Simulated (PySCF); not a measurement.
# [BClH3]− (SMILES [BH3-]Cl): CISD/STO-6G

Aim: the energy change on altering one bond length of [BClH3]− at CISD/STO-6G, from 2 runs. 

The calculation is run with PySCF 2.14.0.

### 1 The system as given

[BClH3]−: 5 atoms, total charge -1, spin state singlet. SMILES: `[BH3-]Cl`. The shape comes from GFN2-xTB, which is rough for such elements, and wasn't checked as a minimum.

Bond lengths: B1–Cl2 1.873 Å, B1–H3 1.208 Å, B1–H4 1.208 Å, B1–H5 1.208 Å. Angles: Cl2–B1–H3 106.7°, Cl2–B1–H4 106.7°, Cl2–B1–H5 106.7°, H3–B1–H4 112.0°, H3–B1–H5 112.2°, H4–B1–H5 112.1°.

### 2 A single-point energy at CISD/STO-6G

input.py reads:

```python
# [BH3-]Cl
from pyscf import gto, scf, ci

mol = gto.M(
    atom='''
B      0.155695    -0.090461     0.256870
Cl    -1.598444     0.938155    -2.639891
H      2.311286    -0.481162    -0.383747
H     -0.869463    -1.986764     1.006714
H      0.000945     1.620232     1.760072
''',
    spin=0,
    charge=-1,
    unit='bohr',
    verbose=3,
    basis='sto-6g',
    max_memory=1860,
)

mf = scf.RHF(mol)
mf.conv_tol = 1e-10
mf.kernel()
if not mf.converged:
    mf = mf.newton().run(mf.mo_coeff, mf.mo_occ)

cisd = ci.CISD(mf, frozen=6)
cisd.kernel()
e_final = cisd.e_tot
print('Final energy', e_final)
```

Run with:

```
$ OMP_NUM_THREADS=1 python input.py
```

Output:

```text
converged SCF energy = -484.32419630278
E(RCISD) = -484.3859454849003  E_corr = -0.06174918212020875
Final energy -484.38594548490033
```

Run time: 0.66 s. Hardware: 1 thread of Intel Xeon Platinum 8488C (Sapphire Rapids), shared host; peak memory 0.1 GiB.

### 3 The distorted shape, same level

input.py reads:

```python
from pyscf import gto, ci

molecule = gto.Mole()
molecule.atom = [
    ('B', (0.733377, 1.156304, -0.340229)),
    ('Cl', (-0.194873, 1.700624, -1.873129)),
    ('H', (1.874067, 0.949554, -0.679229)),
    ('H', (-0.460100, -1.051350, 0.532730)),
    ('H', (0.651487, 2.061564, 0.455231)),
]
molecule.basis = 'sto-6g'
molecule.charge = -1
molecule.verbose = 3
molecule.max_memory = 1860
molecule.spin = 0
molecule.build()

calc0 = molecule.RHF()
calc0.conv_tol = 1e-10
calc0.kernel()
if not calc0.converged:
    calc0 = calc0.newton().run(calc0.mo_coeff, calc0.mo_occ)

cisd = ci.CISD(calc0, frozen=6)
cisd.kernel()
etot = cisd.e_tot
print('Final energy', etot)
```

Run with:

```
$ OMP_NUM_THREADS=1 python input.py
```

Output:

```text
converged SCF energy = -484.050400422085
E(RCISD) = -484.1794109745201  E_corr = -0.1290105524347964
Final energy -484.17941097452007
```

Run time: 0.74 s. Hardware: 1 thread of Intel Xeon Platinum 8488C (Sapphire Rapids), shared host; peak memory 0.12 GiB.

### 4 What came out

At CISD/STO-6G, 6 core orbitals frozen:

| quantity | value |
| --- | --- |
| first shape: total energy | -484.38595 Eh |
| first shape: HOMO energy (Hartree–Fock orbitals) | -2.18 eV |
| first shape: LUMO energy (Hartree–Fock orbitals) | 20.90 eV |
| first shape: HOMO–LUMO gap (Hartree–Fock orbitals) | 23.08 eV |
| first shape: correlation energy (6 core orbitals frozen) | -61.7 mEh |
| distorted shape: total energy | -484.17941 Eh |
| distorted shape: HOMO energy (Hartree–Fock orbitals) | 2.21 eV |
| distorted shape: LUMO energy (Hartree–Fock orbitals) | 11.55 eV |
| distorted shape: HOMO–LUMO gap (Hartree–Fock orbitals) | 9.35 eV |
| distorted shape: correlation energy (6 core orbitals frozen) | -129.0 mEh |
| energy change with the B1–H4 bond stretched from 1.208 to 2.657 Å | 5.620 eV |

In words: One bond (distorted shape) is far stretched, which a spin-restricted single reference describes badly; a broken-symmetry solution may lie lower. With the B1–H4 bond stretched from 1.208 to 2.657 Å the energy rises by 5.62 eV (542 kJ/mol). The first shape isn't relaxed at this level, so the change isn't measured from a minimum. A restricted reference can't describe the breaking bond well at this length. The HOMO (distorted shape) lies at positive energy, 2.21 eV: the electron is unbound at this level or held by a compact basis; values depend on the basis.
